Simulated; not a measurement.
# CHNS: geometry optimisation from a Python script

What geometry does CHNS take? A script is to give a geometry optimisation; the system is CHNS. SMILES: SC#N.

Computed with the Python package of the program. Level of theory: MP2/def2-SVP.

## 1. Starting point

Bond lengths: S1–C2 1.687 Å, C2–N3 1.159 Å, S1–H4 1.339 Å. Angles: S1–C2–N3 179.1°, C2–S1–H4 96.7°.

No structure file is read: the coordinates are typed or built in the script.

## 2. Script

opt.py

```python
"""Minimum-energy structure of CHNS."""

import itertools

import dft as az
from ase.data import atomic_numbers, covalent_radii
import numpy as np

GEOMETRY = """
S    -1.00750    0.54080    0.06250
C     0.60340    0.16540   -0.27160
N     1.70780   -0.10840   -0.49280
H    -1.30370   -0.59780    0.70200
"""


def main() -> None:
    mol = az.Crystal.molecule()
    for line in GEOMETRY.strip().splitlines():
        symbol, *xyz = line.split()
        mol = mol.atom(symbol, [float(v) for v in xyz])

    base = mol.calculation().basis(gaussian="def2-SVP").correlation("mp2")
    symbols = [site.symbol for site in mol.cartesian_sites]
    start = np.array([site.position_ang for site in mol.cartesian_sites], dtype=float)
    def progress(event):
        if event["event"] == "relax_step":
            row = event["data"]
            print(f"step {row['step']:3d}  E = {row['lagrangian_ev']:.6f} eV  largest force component {row['allowed_force_max_ev_ang']:.4f} eV/A")


    data = base.relax(force_tolerance=0.005).session().plan().execute(on_event=progress).report
    end = np.array(data["positions_ang"])

    print(f"E = {data['free_energy_ev']:.6f} eV = {data['free_energy_ev'] / 27.211386246:.7f} Ha")
    print("converged:", data["converged"], " doubts:", data["published_state_doubts"] or "none")

    # pairs closer than 1.2 times the sum of covalent radii, before or after
    radius = [covalent_radii[atomic_numbers[s]] for s in symbols]
    span = lambda where, i, j: np.linalg.norm(where[i] - where[j])
    bonded = [(i, j) for i, j in itertools.combinations(range(len(symbols)), 2) if min(span(start, i, j), span(end, i, j)) < 1.2 * (radius[i] + radius[j])]
    print("pair        before    after (A)")
    for i, j in bonded:
        print(f"{symbols[i]}{i}-{symbols[j]}{j}".ljust(10), f"{span(start, i, j):8.4f} {span(end, i, j):8.4f}")
    for first, second in list(itertools.combinations(bonded, 2)):
        shared = set(first) & set(second)
        if shared and symbols[(j := shared.pop())] != "H":
            i, k = sorted((set(first) | set(second)) - {j})
            u, v = end[i] - end[j], end[k] - end[j]
            angle = np.degrees(np.arccos(np.clip(u @ v / np.linalg.norm(u) / np.linalg.norm(v), -1, 1)))
            print(f"final angle {symbols[i]}{i}-{symbols[j]}{j}-{symbols[k]}{k}: {angle:.2f} deg")


if __name__ == "__main__":
    main()
```

## 3. What the engine is handed

The engine receives this input:

```yaml
crystal:
  periodic: [false, false, false]
  atoms:
    - { symbol: S, position_ang: [-1.0075, 0.5408, 0.0625] }
    - { symbol: C, position_ang: [0.6034, 0.1654, -0.2716] }
    - { symbol: "N", position_ang: [1.7078, -0.1084, -0.4928] }
    - { symbol: H, position_ang: [-1.3037, -0.5978, 0.702] }
basis:
  gaussian:
    orbitals: def2-SVP
correlation:
  method: mp2
relax:
  f_tol: 0.005
```

## 4. Running it

Launch:

```bash
$ python opt.py
```

What it wrote:

```text
step   1  E = -13350.321938 eV  largest force component 2.3633 eV/A
step   2  E = -13350.357084 eV  largest force component 0.2469 eV/A
step   3  E = -13350.359332 eV  largest force component 0.1637 eV/A
step   4  E = -13350.361068 eV  largest force component 0.0860 eV/A
step   5  E = -13350.362487 eV  largest force component 0.0177 eV/A
step   6  E = -13350.362518 eV  largest force component 0.0005 eV/A
E = -13350.362518 eV = -490.6167733 Ha
converged: True  doubts: none
pair        before    after (A)
S0-C1        1.6875   1.7024
S0-H3        1.3391   1.3424
C1-N2        1.1591   1.1809
final angle C1-S0-H3: 94.48 deg
final angle S0-C1-N2: 176.35 deg
```

Wall time 6.9 s (1 thread of Arm Neoverse V1, shared host); peak memory 0.19 GiB.

Lines on the test bed's own set-up are left out of the output.

## 5. Size and end state of the run

From the engine's report, whether the script printed it or not:

```tsv
item	value
SCF cycles in all	75
orbitals (without the frozen core)	44
total energy (eV)	-13350.36252
```

## 6. How the relaxation went

Relaxation path:

```csv
step,E - E(step 1) (eV),largest force component (eV/Å)
1,0.0000,2.3633
2,-0.0351,0.2469
3,-0.0374,0.1637
4,-0.0391,0.0860
5,-0.0405,0.0177
6,-0.0406,0.0005
```

Step 1 is the start.

Before: Bond lengths: S1–C2 1.687 Å, C2–N3 1.159 Å, S1–H4 1.339 Å. Angles: S1–C2–N3 179.1°, C2–S1–H4 96.7°.

After: Bond lengths: S1–C2 1.702 Å, C2–N3 1.181 Å, S1–H4 1.342 Å. Angles: S1–C2–N3 176.4°, C2–S1–H4 94.5°.

## 7. Results

| quantity | value |
| --- | --- |
| total energy | -13350.3625 eV |
| dipole moment | 3.34 D |
| moves of the relaxation | 5 |
| energy gained | 0.041 eV |
| last largest force component | 0.0005 eV/Å |

After 5 moves the largest shift is 0.038 Å, of atom 2 (C). The end point is the stationary point reached from this start; no frequency run checks that it is a minimum, and the basis set is modest.
